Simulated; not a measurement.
A nudged elastic band was laid between two geometries of AlH₄PSi (7 atoms, charge 0, multiplicity 1).

These are results of UKS B3LYP-D4/def2-SVP, not measurements.

| Property | Result |
| --- | --- |
| movable images | 5 |
| climbing image | yes |
| spring | 5.0 eV/Å² |
| optimiser | quadratic models (default) |
| start path | through a guess of the saddle point |
| force threshold | 0.05 eV/Å |
| iteration limit | 60 |
| end points | relaxed |

First end point:

```xyz
7
Properties=species:S:1:pos:R:3
Al -1.163 -0.565 -0.547
Si 0.317 1.013 0.369
P 0.613 -1.297 0.782
H -2.310 -1.103 -1.486
H 1.456 1.716 -0.290
H -0.017 1.660 1.670
H 1.164 -1.493 -0.542
```

Last end point:

```xyz
7
Properties=species:S:1:pos:R:3
Al -1.292 -0.100 -0.571
Si 0.206 1.738 -0.420
P 0.963 -0.476 0.123
H -2.505 -1.072 -0.272
H 1.736 -0.602 1.310
H -0.956 1.270 0.651
H 1.910 -0.826 -0.866
```

(1) What changes between the two ends?

(2) What energy profile does the band end with?

(3) What is the geometry of the highest image?

The band took 14 iterations and about 4 core-minutes.

Results:

(1) Bonds broken: Si2–H5. Bonds formed: P3–H5.

(2) It converged. The highest image is number 2 of 0 to 6, 110.9 kJ/mol above the first end and 61.0 kJ/mol above the last; the last end lies 49.8 kJ/mol above the first. Beside the main top the profile has a ripple of under 15 meV (maxima at images 2, 4), which may be a very shallow well or noise. A vibrational analysis at the climbing image gives one clearly imaginary mode, 735i cm⁻¹: a first-order saddle point. The orbitals were unrestricted but ended closed-shell.

```tsv
image	path coordinate (Å)	energy (kJ/mol)	Si2–H5 (Å)	P3–H5 (Å)
0	0.00	0.0	1.49	3.31
1	0.92	36.2	1.47	2.82
2	1.85	110.9	1.59	1.96
3	2.53	83.8	2.11	1.48
4	3.21	85.0	2.46	1.43
5	3.90	69.2	2.84	1.41
6	4.59	49.8	3.29	1.42
```

(3) 
```xyz
7
Properties=species:S:1:pos:R:3
Al -1.102 -0.448 -0.523
Si 0.170 1.536 -0.015
P 0.817 -1.163 0.539
H -2.435 -1.079 -1.068
H 1.462 0.678 0.328
H -0.350 1.654 1.413
H 1.500 -1.246 -0.721
```

Time of the run: 2.1 min on 2 threads of Intel(R) Xeon(R) Platinum 8488C (Sapphire Rapids) (shared host), peak memory 0.22 GiB.
